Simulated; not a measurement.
Born–Oppenheimer molecular dynamics of C$_{2}$H$_{6}$N (9 atoms, charge 0, multiplicity 2). It starts at the highest image of a converged band. Of that band: The profile has 3 maxima (images 1, 3, 5) with wells between them (images 2, 4): this band takes more than one step, which may be the mechanism or a detour left from its start path. Neighbouring images differ by up to 1.5 eV, so the band resolves the path poorly. A vibrational analysis at the climbing image gives one clearly imaginary mode, 2038i cm⁻¹: a first-order saddle point.

Computed with UKS PBE0-D4/def2-SVP.

```yaml
ensemble: NVE (velocity Verlet)
time_step: 0.5 fs
steps_asked: 200
starting_velocities_drawn_for: 300 K
seed: 12239
```

Frames 5 fs apart, positions in Å.

Velocities at 10.0 fs (Å/ps):

```
C 4.40 3.61 -18.47
C -6.22 5.00 0.39
N 3.68 -5.77 2.90
H -49.56 4.20 114.39
H 14.92 10.24 10.03
H -11.17 -11.78 33.67
H 13.64 -2.55 -1.51
H -2.39 -16.37 0.07
H 5.15 -6.13 18.50
```

```xyz
9
Properties=species:S:1:pos:R:3 time_fs=10.0 energy_less_start_eV=-1.000 T=1399
C -0.388 0.626 -0.637
C 0.685 -0.187 -0.025
N -0.012 -0.552 1.206
H -0.835 0.034 1.425
H -1.057 0.184 -1.393
H -0.555 1.678 -0.366
H 1.604 0.368 0.186
H 0.935 -1.048 -0.637
H -0.462 -1.446 1.043
9
Properties=species:S:1:pos:R:3 time_fs=15.0 energy_less_start_eV=-0.954 T=1352
C -0.356 0.655 -0.735
C 0.645 -0.155 -0.022
N -0.008 -0.584 1.241
H -0.763 -0.049 1.807
H -1.068 0.192 -1.415
H -0.610 1.590 -0.211
H 1.631 0.347 0.179
H 0.910 -1.098 -0.587
H -0.431 -1.510 1.136
9
Properties=species:S:1:pos:R:3 time_fs=20.0 energy_less_start_eV=-0.915 T=1306
C -0.319 0.699 -0.834
C 0.594 -0.131 -0.006
N -0.003 -0.637 1.284
H -0.436 -0.020 2.004
H -1.107 0.209 -1.460
H -0.704 1.491 -0.163
H 1.549 0.347 0.182
H 0.857 -1.059 -0.472
H -0.379 -1.556 1.209
9
Properties=species:S:1:pos:R:3 time_fs=25.0 energy_less_start_eV=-0.749 T=1122
C -0.299 0.740 -0.908
C 0.533 -0.130 0.035
N 0.025 -0.679 1.313
H -0.183 0.003 2.051
H -1.057 0.263 -1.512
H -0.815 1.482 -0.284
H 1.491 0.442 0.232
H 0.856 -1.089 -0.489
H -0.423 -1.607 1.295
9
Properties=species:S:1:pos:R:3 time_fs=30.0 energy_less_start_eV=-0.694 T=1066
C -0.299 0.766 -0.935
C 0.492 -0.155 0.071
N 0.060 -0.709 1.319
H 0.027 -0.006 2.141
H -0.969 0.262 -1.716
H -0.864 1.628 -0.501
H 1.345 0.475 0.300
H 0.871 -0.956 -0.533
H -0.526 -1.504 1.404
9
Properties=species:S:1:pos:R:3 time_fs=35.0 energy_less_start_eV=-0.773 T=1149
C -0.337 0.764 -0.932
C 0.455 -0.164 0.084
N 0.099 -0.721 1.334
H 0.127 -0.139 2.104
H -0.670 0.330 -1.863
H -0.768 1.766 -0.752
H 1.303 0.509 0.393
H 0.946 -0.908 -0.632
H -0.706 -1.375 1.446
9
Properties=species:S:1:pos:R:3 time_fs=40.0 energy_less_start_eV=-0.597 T=961
C -0.384 0.742 -0.906
C 0.443 -0.137 0.063
N 0.117 -0.758 1.344
H 0.238 -0.075 2.227
H -0.354 0.373 -2.005
H -0.579 1.835 -0.906
H 1.269 0.501 0.395
H 0.933 -0.848 -0.574
H -0.827 -1.127 1.366
9
Properties=species:S:1:pos:R:3 time_fs=45.0 energy_less_start_eV=-0.452 T=798
C -0.426 0.701 -0.897
C 0.447 -0.083 0.046
N 0.120 -0.783 1.360
H 0.257 -0.157 2.055
H -0.082 0.461 -1.878
H -0.387 1.804 -0.873
H 1.320 0.563 0.305
H 0.906 -0.930 -0.553
H -0.918 -0.899 1.309
9
Properties=species:S:1:pos:R:3 time_fs=50.0 energy_less_start_eV=-0.131 T=446
C -0.443 0.669 -0.883
C 0.478 -0.059 0.044
N 0.099 -0.802 1.337
H 0.301 -0.008 2.134
H 0.044 0.463 -1.893
H -0.370 1.751 -0.676
H 1.348 0.624 0.175
H 0.826 -0.909 -0.521
H -0.923 -0.714 1.331
9
Properties=species:S:1:pos:R:3 time_fs=55.0 energy_less_start_eV=-0.663 T=1033
C -0.418 0.654 -0.870
C 0.512 -0.081 0.054
N 0.075 -0.760 1.318
H 0.296 -0.171 2.018
H -0.114 0.506 -1.884
H -0.618 1.694 -0.504
H 1.357 0.623 0.124
H 0.867 -0.927 -0.589
H -0.952 -0.657 1.365
9
Properties=species:S:1:pos:R:3 time_fs=60.0 energy_less_start_eV=-0.974 T=1376
C -0.380 0.657 -0.828
C 0.542 -0.140 0.045
N 0.042 -0.699 1.276
H 0.451 -0.177 2.198
H -0.378 0.595 -1.973
H -0.997 1.510 -0.458
H 1.413 0.559 0.237
H 0.993 -0.911 -0.613
H -0.986 -0.696 1.338
9
Properties=species:S:1:pos:R:3 time_fs=65.0 energy_less_start_eV=-0.686 T=1062
C -0.357 0.671 -0.797
C 0.581 -0.185 0.019
N 0.015 -0.627 1.260
H 0.427 -0.338 2.024
H -0.580 0.639 -1.837
H -1.274 1.184 -0.388
H 1.422 0.407 0.401
H 1.108 -0.939 -0.598
H -0.974 -0.716 1.293
```

Of the whole run (100 fs, mean temperature of the second half 1014 K): The conserved energy stayed within 0.74 meV per atom of its start (net change -0.24 meV per atom), so the integration is sound. The kinetic energy rose, since the run started high on the potential surface and went downhill. A run of 0.1 ps of so small a system gives no equilibrium averages.

Time of the run: 4.5 min on 2 threads of Intel(R) Xeon(R) Platinum 8559C (Emerald Rapids) (shared host), peak memory 0.17 GiB.
